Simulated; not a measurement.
C$_{4}$H$_{11}$P, SMILES `CCP(C)C` at its PBE0-D4/def2-TZVP geometry, where that method's forces vanish. The species carries charge 0 and has multiplicity 1.

```json
{"atom": "C1", "x (Å)": "-0.4109", "y (Å)": "-0.5853", "z (Å)": "-2.0860"}
{"atom": "C2", "x (Å)": "-0.4349", "y (Å)": "0.4346", "z (Å)": "-0.9583"}
{"atom": "P3", "x (Å)": "0.9538", "y (Å)": "0.2153", "z (Å)": "0.2398"}
{"atom": "C4", "x (Å)": "0.4725", "y (Å)": "1.4875", "z (Å)": "1.4773"}
{"atom": "C5", "x (Å)": "0.3765", "y (Å)": "-1.2906", "z (Å)": "1.1252"}
{"atom": "H6", "x (Å)": "-1.2036", "y (Å)": "-0.3904", "z (Å)": "-2.8123"}
{"atom": "H7", "x (Å)": "-0.5555", "y (Å)": "-1.6012", "z (Å)": "-1.7105"}
{"atom": "H8", "x (Å)": "0.5439", "y (Å)": "-0.5629", "z (Å)": "-2.6171"}
{"atom": "H9", "x (Å)": "-1.3917", "y (Å)": "0.4010", "z (Å)": "-0.4234"}
{"atom": "H10", "x (Å)": "-0.3340", "y (Å)": "1.4455", "z (Å)": "-1.3670"}
{"atom": "H11", "x (Å)": "1.1177", "y (Å)": "1.4059", "z (Å)": "2.3546"}
{"atom": "H12", "x (Å)": "0.6163", "y (Å)": "2.4832", "z (Å)": "1.0521"}
{"atom": "H13", "x (Å)": "-0.5697", "y (Å)": "1.3854", "z (Å)": "1.7950"}
{"atom": "H14", "x (Å)": "-0.6649", "y (Å)": "-1.2061", "z (Å)": "1.4513"}
{"atom": "H15", "x (Å)": "1.0079", "y (Å)": "-1.4573", "z (Å)": "2.0006"}
{"atom": "H16", "x (Å)": "0.4766", "y (Å)": "-2.1646", "z (Å)": "0.4789"}
```

For each bond, give half the difference of the two atoms' forces along it (eV/Å; positive pushes the atoms apart) under PBE-D4, r2SCAN-D4, B3LYP-D4, ωB97M-V in def2-TZVPP. (Estimate.)

The calculation gave: 
| bond | length (Å) | PBE-D4 | r2SCAN-D4 | B3LYP-D4 | ωB97M-V |
| --- | --- | --- | --- | --- | --- |
| C1–C2 | 1.521 | 0.00 | 0.12 | 0.19 | 0.22 |
| C1–H6 | 1.093 | 0.10 | -0.04 | -0.08 | -0.09 |
| C1–H7 | 1.093 | 0.11 | -0.04 | -0.07 | -0.07 |
| C1–H8 | 1.093 | 0.11 | -0.04 | -0.06 | -0.07 |
| C2–P3 | 1.847 | 0.12 | 0.07 | 0.12 | -0.01 |
| C2–H10 | 1.095 | 0.11 | -0.04 | -0.11 | -0.08 |
| P3–C4 | 1.839 | 0.10 | 0.08 | 0.16 | 0.07 |
| P3–C5 | 1.840 | 0.11 | 0.08 | 0.17 | 0.06 |
| C4–H11 | 1.092 | 0.10 | -0.03 | -0.07 | -0.05 |
| C4–H12 | 1.092 | 0.10 | -0.03 | -0.07 | -0.05 |
| C4–H13 | 1.094 | 0.11 | -0.01 | -0.05 | -0.07 |
| C5–H14 | 1.095 | 0.11 | -0.01 | -0.05 | -0.07 |
| C5–H15 | 1.092 | 0.10 | -0.03 | -0.07 | -0.04 |
| C5–H16 | 1.092 | 0.10 | -0.03 | -0.08 | -0.05 |

B3LYP here is the variant with VWN-RPA as its local correlation; programs differ in this.

Results of the Gaussian-basis code of the program.

Wall-clock times of runs on this molecule (16 atoms): PBE-D4/def2-TZVPP single point, 3.3 s; PBE0-D4/def2-TZVPP single point, 3.9 s; B3LYP-D4/def2-TZVPP single point, 6.5 s; B97M-V/def2-TZVPP single point, 11 s; PBE0-D4/def2-TZVP relaxation, 25 s; PBE0-D4/def2-TZVP vibrational analysis, 4.2 min. They ran on 4 threads of Arm Neoverse V2. The hosts were shared, so the times are rough. The program was a development build.
